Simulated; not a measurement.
For hcp Li (model structure), PBE-D3(BJ) (plane waves, PAW) gives:

| Quantity | Result |
|---|---|
| equilibrium lattice constant a | 2.955 Å |
| lattice parameter c | 4.837 Å |

**Question.** What does r²SCAN (PAW) give for the same quantities?

**Answer.** 
- lattice constant a: 3.096 Å (rises by 4.8 %)
- lattice parameter c: 5.060 Å (increases by 4.6 %)

Changes are worked out from the printed values.

Unless a cell is named, each level is at its own relaxed cell (PBE-D3(BJ) 18.29, r²SCAN 21.00 Å³/atom).

The program's density-functional and Hartree–Fock values are scalar-relativistic unless marked +SOC, with PAW data made under PBE.

A model structure was made by putting elements into a prototype or built by hand; it is no filed structure, need not be a known phase, and can be a saddle point held by its symmetry.

The program is an electronic-structure code.
